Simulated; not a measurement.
Born–Oppenheimer molecular dynamics of H4NOSi (7 atoms, charge 0, multiplicity 2). It starts at the highest image of a converged band. Of that band: The profile has 2 maxima (images 1, 5) with wells between them (image 2): this band takes more than one step, which may be the mechanism or a detour left from its start path. Neighbouring images differ by up to 1.7 eV, so the band resolves the path poorly. A vibrational analysis at the climbing image gives one clearly imaginary mode, 1127i cm⁻¹: a first-order saddle point.

Theory: UKS PBE-D4/def2-SVP.

```
ensemble                      : NVE (velocity Verlet)
time step                     : 0.5 fs
steps asked                   : 200
starting velocities drawn for : 300 K
seed                          : 10194
```

Frames 5 fs apart, positions in Å, forces in eV/Å.

Velocities at 0.0 fs (Å/ps):

```
N 1.04 -2.82 4.28
Si -1.98 0.87 -3.17
O 0.92 -1.81 1.38
H 19.32 0.32 18.45
H -16.54 37.25 -7.56
H 6.73 -1.11 0.50
H 16.66 7.01 -4.38
```

```xyz
7
Properties=species:S:1:pos:R:3:forces:R:3 time_fs=0.0 energy_less_start_eV=0.000 T=300
N -0.571 0.753 -0.619 0.00 0.00 0.00
Si 0.386 0.762 0.857 0.00 0.00 0.00
O 1.210 -1.029 0.607 0.00 0.00 0.00
H -0.716 1.623 -1.139 0.00 0.00 0.00
H -1.249 0.042 -0.911 0.00 0.00 0.00
H 0.170 -0.850 1.397 0.00 0.00 0.00
H 0.832 -1.369 -0.237 0.00 0.00 0.00
7
Properties=species:S:1:pos:R:3:forces:R:3 time_fs=5.0 energy_less_start_eV=0.061 T=206
N -0.565 0.741 -0.599 -0.91 0.39 -1.24
Si 0.376 0.766 0.843 0.45 -0.06 0.87
O 1.216 -1.037 0.616 0.02 0.02 0.02
H -0.618 1.658 -1.065 0.04 -0.14 -0.01
H -1.362 0.180 -0.952 0.41 -0.05 0.37
H 0.207 -0.861 1.390 0.11 -0.16 -0.23
H 0.901 -1.342 -0.272 -0.14 -0.01 0.20
7
Properties=species:S:1:pos:R:3:forces:R:3 time_fs=10.0 energy_less_start_eV=0.061 T=207
N -0.571 0.736 -0.596 -0.11 0.72 -0.98
Si 0.371 0.770 0.835 0.46 0.48 1.33
O 1.221 -1.046 0.625 -0.03 -0.12 0.45
H -0.519 1.674 -1.007 -0.14 -0.01 -0.39
H -1.416 0.280 -0.926 -0.33 -0.42 0.07
H 0.276 -0.913 1.329 0.45 -0.52 -0.46
H 0.933 -1.323 -0.273 -0.30 -0.13 -0.02
7
Properties=species:S:1:pos:R:3:forces:R:3 time_fs=15.0 energy_less_start_eV=-0.146 T=526
N -0.581 0.741 -0.612 -0.43 0.17 -0.88
Si 0.368 0.779 0.839 0.01 1.49 1.26
O 1.227 -1.056 0.638 1.51 -0.66 -1.51
H -0.452 1.673 -1.035 -0.35 -0.34 -0.48
H -1.497 0.318 -0.862 0.46 0.29 0.25
H 0.426 -1.094 1.187 -1.31 -0.96 1.25
H 0.908 -1.325 -0.261 0.11 0.02 0.12
7
Properties=species:S:1:pos:R:3:forces:R:3 time_fs=20.0 energy_less_start_eV=-0.358 T=854
N -0.595 0.751 -0.640 0.75 0.13 0.08
Si 0.367 0.799 0.853 -0.35 0.74 0.62
O 1.245 -1.077 0.639 -2.01 -1.68 0.91
H -0.460 1.614 -1.176 -0.15 -0.12 -0.35
H -1.533 0.383 -0.761 -0.44 -0.11 0.00
H 0.437 -1.460 1.214 1.95 0.93 -0.90
H 0.898 -1.328 -0.250 0.25 0.12 -0.36
7
Properties=species:S:1:pos:R:3:forces:R:3 time_fs=25.0 energy_less_start_eV=-0.532 T=1122
N -0.601 0.762 -0.669 -0.32 -0.15 0.25
Si 0.362 0.826 0.872 -0.53 0.65 -0.18
O 1.245 -1.118 0.643 1.17 0.92 -2.05
H -0.505 1.503 -1.390 0.11 -0.43 0.32
H -1.601 0.453 -0.646 0.71 0.22 -0.02
H 0.716 -1.698 1.155 -1.29 -1.37 1.40
H 0.950 -1.299 -0.289 0.15 0.15 0.27
7
Properties=species:S:1:pos:R:3:forces:R:3 time_fs=30.0 energy_less_start_eV=-0.365 T=866
N -0.607 0.770 -0.691 0.88 -0.22 1.19
Si 0.353 0.858 0.889 -0.57 0.30 -0.88
O 1.248 -1.159 0.635 -0.28 -1.80 1.66
H -0.521 1.323 -1.551 0.32 0.04 0.10
H -1.585 0.547 -0.542 -0.57 -0.16 -0.09
H 0.950 -2.013 1.181 0.53 2.28 -1.77
H 1.019 -1.255 -0.310 -0.33 -0.44 -0.20
7
Properties=species:S:1:pos:R:3:forces:R:3 time_fs=35.0 energy_less_start_eV=-0.306 T=776
N -0.604 0.775 -0.695 -0.08 -0.19 1.41
Si 0.339 0.893 0.900 -0.56 0.18 -1.22
O 1.251 -1.213 0.635 0.37 3.00 -1.86
H -0.471 1.126 -1.664 0.11 -0.09 0.64
H -1.613 0.626 -0.473 0.59 0.06 -0.59
H 1.205 -2.061 0.993 -0.37 -2.93 1.39
H 1.036 -1.289 -0.322 -0.05 -0.04 0.23
7
Properties=species:S:1:pos:R:3:forces:R:3 time_fs=40.0 energy_less_start_eV=-0.277 T=730
N -0.597 0.777 -0.674 0.93 -0.02 1.45
Si 0.320 0.930 0.900 -0.38 0.01 -1.11
O 1.259 -1.255 0.625 0.48 -2.74 0.15
H -0.386 0.927 -1.663 0.24 0.14 0.00
H -1.592 0.701 -0.516 -0.72 -0.17 -0.22
H 1.403 -2.263 0.892 -0.47 2.61 -0.35
H 1.024 -1.343 -0.325 -0.07 0.18 0.08
7
Properties=species:S:1:pos:R:3:forces:R:3 time_fs=45.0 energy_less_start_eV=-0.369 T=870
N -0.581 0.778 -0.631 -0.75 -0.13 -0.24
Si 0.298 0.967 0.891 -0.01 0.12 -0.25
O 1.270 -1.316 0.612 -0.71 2.31 -0.65
H -0.253 0.749 -1.619 0.00 0.20 0.59
H -1.630 0.745 -0.627 0.86 -0.13 -0.02
H 1.548 -2.183 0.800 0.79 -2.46 0.86
H 0.993 -1.356 -0.317 -0.18 0.09 -0.29
7
Properties=species:S:1:pos:R:3:forces:R:3 time_fs=50.0 energy_less_start_eV=-0.311 T=782
N -0.571 0.777 -0.589 0.25 -0.30 -0.82
Si 0.276 1.005 0.881 0.52 0.25 1.02
O 1.280 -1.368 0.595 0.46 -1.24 -0.05
H -0.107 0.622 -1.487 0.14 0.21 -0.28
H -1.571 0.755 -0.740 -0.77 -0.14 0.11
H 1.722 -2.269 0.799 -0.99 1.70 -0.69
H 0.937 -1.362 -0.337 0.38 -0.49 0.71
7
Properties=species:S:1:pos:R:3:forces:R:3 time_fs=55.0 energy_less_start_eV=-0.263 T=704
N -0.564 0.770 -0.565 -0.63 -0.59 -2.10
Si 0.259 1.045 0.879 0.72 0.47 1.83
O 1.289 -1.424 0.578 0.05 0.67 1.25
H 0.047 0.549 -1.377 -0.62 0.31 -0.01
H -1.575 0.734 -0.822 0.66 -0.10 0.28
H 1.819 -2.217 0.711 0.28 -0.46 -0.02
H 0.927 -1.464 -0.298 -0.46 -0.30 -1.23
```

Of the whole run (100 fs, mean temperature of the second half 703 K): The conserved energy stayed within 0.3 meV per atom of its start (net change 0.047 meV per atom), so the integration is sound. The system heated up, since it started high on the potential surface and ran downhill. A run of 0.1 ps of so small a system gives no equilibrium averages.

Run time: 3.2 min on 2 threads of Arm Neoverse V2, on a shared host, peak memory 0.12 GiB.
